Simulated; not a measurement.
Program: an electronic-structure code.

Input file:

```yaml
crystal:
  periodic: [false, false, false]
  atoms:
    - { symbol: B, position_ang: [0.00965, -0.0123, 0.34499] }
    - { symbol: C, position_ang: [0.106429, 0.361105, 1.871293] }
    - { symbol: H, position_ang: [-0.77866, 0.100138, 2.488076] }
    - { symbol: H, position_ang: [1.030027, 0.019019, 2.379572] }
    - { symbol: H, position_ang: [0.152172, 1.478073, 1.870608] }
    - { symbol: H, position_ang: [1.018021, -0.010797, -0.343949] }
    - { symbol: H, position_ang: [-1.063608, 0.028167, -0.236213] }
    - { symbol: Cl, position_ang: [0.014552, -2.535704, 0.443491] }
    - { symbol: H, position_ang: [0.15965, 0.0877, 0.34499] }
basis:
  gaussian: { orbitals: def2-SVP }
hamiltonian:
  xc: pbe
neb:
  order_check: false
  images: 9
  f_tol: 0.05
  max_iterations: 8
  spring: 20.0
  final_atoms:
    - { symbol: B, position_ang: [-0.06041917, -0.68962458, -0.81352564] }
    - { symbol: C, position_ang: [-0.03070388, 0.03476088, 2.67687644] }
    - { symbol: H, position_ang: [-0.95359109, 0.2835213, 3.23374227] }
    - { symbol: H, position_ang: [0.8409776, 0.10336424, 3.35480283] }
    - { symbol: H, position_ang: [0.0979981, 0.75221896, 1.84294599] }
    - { symbol: H, position_ang: [1.04387851, -0.1942263, -0.87015067] }
    - { symbol: H, position_ang: [-1.08984982, -0.05254571, -0.85865928] }
    - { symbol: Cl, position_ang: [-0.17529329, -2.4300364, -0.68466274] }
    - { symbol: H, position_ang: [-0.10699595, -0.99423139, 2.2782308] }
  initial_path: idpp
```

Command:

```bash
$ dft run input.yaml --threads 1 --pin off --max-ram 2048MiB --backend cpu --events-out ev --progress --plain --runs-dir out
```

Problem. What happens when this is run, and what is wrong with the input?

Solution. The last atom was typed 0.18 Å from the first. The program accepted the input, but its numbers aren't properties of this system. The calculation hadn't finished when its time ran out.

```
WARN: NEB end point (image 0): max|allowed force component| = 1.388e3 eV/Å (the criterion of neb.relax_end_points is 1.000e-2). That is over neb.f_tol: it is no minimum, so the barrier can be far off. Relax it first
NEB end point (image 10): max|allowed force component| = 2.169e-2 eV/Å (the criterion of neb.relax_end_points is 1.000e-2)
NEB iter   1: max|band force component| = 7.169e1 eV/Å  barrier→ = 0.0000 eV  barrier← = 200.2370 eV  Δτ_max = 0.2000 Å  (316 SCF iters)
NEB iter   2: max|band force component| = 1.044e1 eV/Å  barrier→ = 0.0000 eV  barrier← = 200.2370 eV  Δτ_max = 0.2000 Å  (288 SCF iters)
NEB iter   3: max|band force component| = 9.849e0 eV/Å  barrier→ = 0.0000 eV  barrier← = 200.2370 eV  Δτ_max = 0.1978 Å  (289 SCF iters)
NEB iter   4: max|band force component| = 5.559e0 eV/Å  barrier→ = 0.0000 eV  barrier← = 200.2370 eV  Δτ_max = 0.2000 Å  (267 SCF iters)
NEB iter   5: max|band force component| = 2.669e0 eV/Å  barrier→ = 0.0000 eV  barrier← = 200.2370 eV  Δτ_max = 0.2000 Å  (245 SCF iters)
NEB iter   6: max|band force component| = 8.810e0 eV/Å  barrier→ = 0.0000 eV  barrier← = 200.2370 eV  Δτ_max = 0.1000 Å  (252 SCF iters)
Error: SIGTERM received: run cancelled behind 545 evaluations of the mean field
```

The PBE/def2-SVP path search behind this (9 atoms in its input) was stopped at its time limit after 90 s of wall time on one thread of Arm Neoverse V2, with a peak memory of 0.11 GiB. The host was shared with other jobs. The program was a development build.
